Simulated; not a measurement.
C3H5NS, SMILES `CC1(S)C=N1`: the same geometry under several functionals.

```yaml
crystal:
  periodic: [false, false, false]
  atoms:
    - {symbol: C, position_ang: [-0.781065, -0.953332, -0.501748]}
    - {symbol: C, position_ang: [0.062822, 0.083721, 0.178953]}
    - {symbol: S, position_ang: [0.794683, -0.563552, 1.691973]}
    - {symbol: C, position_ang: [0.616025, 1.224697, -0.486181]}
    - {symbol: N, position_ang: [-0.404838, 1.518269, 0.183300]}
    - {symbol: H, position_ang: [-1.568569, -1.305455, 0.169667]}
    - {symbol: H, position_ang: [-0.177008, -1.814009, -0.799530]}
    - {symbol: H, position_ang: [-1.247526, -0.529206, -1.391515]}
    - {symbol: H, position_ang: [1.420243, 0.567865, 2.048232]}
    - {symbol: H, position_ang: [1.368332, 1.719902, -1.090050]}
basis:
  gaussian: {orbitals: def2-TZVPP}
hamiltonian: {xc: {name: B3LYP}, dispersion: d4}
output: {forces: true, orbitals: {seedname: orbitals}}
```

```sh
$ dft run in.yaml --threads 4 --pin off --events-out ev --progress --plain --max-ram 10444MiB
```

Shortened log:

```
Functional definition: B3LYP
1286 factors; their error is unknown
mean field evaluation 1: about -15509.4228 eV, gradient 6.2e1 eV
mean field evaluation 2: about -15499.7131 eV, gradient 8.7e1 eV
mean field evaluation 4: about -15518.1929 eV, gradient 8.2e0 eV
mean field evaluation 8: about -15518.3276 eV, gradient 1.9e-1 eV
mean field evaluation 16: about -15518.3247 eV, gradient 7.2e-4 eV
mean field -15518.32471612 eV, -570.2879146190 hartree, gradient 1.4e-5 eV, S^2 0.000000; 0 other end points of the search recorded, 0 dependent functions left out
reference -15518.32497194 eV, -570.2879240202 hartree; 23, 23 occupied and 213, 213 virtual orbitals, 1286 factors
Total energy: -15518.69328709 eV, -570.3014593525 hartree
Atom 0 at    -0.781065    -0.953332    -0.501748 Å, force    -0.127919    -0.134597    -0.114264 eV/Å
Atom 1 at     0.062822     0.083721     0.178953 Å, force     0.047323    -0.183987    -0.073745 eV/Å
Atom 2 at     0.794683    -0.563552     1.691973 Å, force     0.130480    -0.073073     0.244263 eV/Å
Atom 3 at     0.616025     1.224697    -0.486181 Å, force     0.107211     0.119600    -0.130176 eV/Å
Atom 4 at    -0.404838     1.518269     0.183300 Å, force    -0.125116     0.316295     0.008947 eV/Å
Atom 5 at    -1.568569    -1.305455     0.169667 Å, force     0.029603     0.005738    -0.043870 eV/Å
Atom 6 at    -0.177008    -1.814009    -0.799530 Å, force    -0.041789     0.033060     0.004386 eV/Å
Atom 7 at    -1.247526    -0.529206    -1.391515 Å, force     0.013651    -0.039958     0.040467 eV/Å
Atom 8 at     1.420243     0.567865     2.048232 Å, force     0.008592    -0.018222     0.023008 eV/Å
Atom 9 at     1.368332     1.719902    -1.090050 Å, force    -0.042037    -0.024855     0.040984 eV/Å
Dipole moment:     0.279228    -0.017384    -0.377916 e Å
```

It took 3 s on 4 threads of an Arm Neoverse V2 on a shared host, with 0.61 GiB of host memory at the peak.

Changing it to `hamiltonian: {xc: r2scan, dispersion: d4}` (abridged; 3.1 s):

```
Functional definition: r2SCAN
mean field evaluation 16: about -15514.3273 eV, gradient 6.6e-4 eV
mean field -15514.32728642 eV, -570.1410117873 hartree, gradient 3.4e-5 eV, S^2 0.000000
Total energy: -15514.38231276 eV, -570.1430339679 hartree
Atom 0 force    -0.067852    -0.068607    -0.050976 eV/Å
Atom 1 force     0.082010    -0.218616    -0.122379 eV/Å
Atom 2 force     0.066389    -0.074419     0.162640 eV/Å
Atom 3 force     0.323999    -0.105658    -0.244065 eV/Å
Atom 4 force    -0.433930     0.425954     0.226468 eV/Å
Atom 5 force     0.007789    -0.004318    -0.006225 eV/Å
Atom 6 force    -0.013293     0.005927     0.005980 eV/Å
Atom 7 force     0.009176    -0.003558     0.015060 eV/Å
Atom 8 force     0.010487     0.014623     0.006200 eV/Å
Atom 9 force     0.015226     0.028673     0.007297 eV/Å
Dipole moment:     0.271226    -0.003442    -0.384766 e Å
```

The same input with `hamiltonian: {xc: pbe0, dispersion: d4}` and no forces (abridged; 1.9 s):

```
Functional definition: PBE0
mean field evaluation 16: about -15508.4614 eV, gradient 2.2e-4 eV
mean field -15508.46140460 eV, -569.9254446063 hartree, gradient 6.9e-5 eV, S^2 0.000000
Total energy: -15508.65228629 eV, -569.9324593792 hartree
```

The same input with `hamiltonian: {xc: {name: wB97X-V}}` and no forces (abridged; 5.5 s):

```
Functional definition: wB97X-V
mean field evaluation 16: about -15514.8324 eV, gradient 3.6e-4 eV
mean field -15514.83240427 eV, -570.1595745257 hartree, gradient 2.0e-5 eV, S^2 0.000000
Total energy: -15514.83240240 eV, -570.1595744572 hartree
```

B3LYP takes the VWN-RPA correlation (the form of Gaussian; ORCA's B3LYP/G).
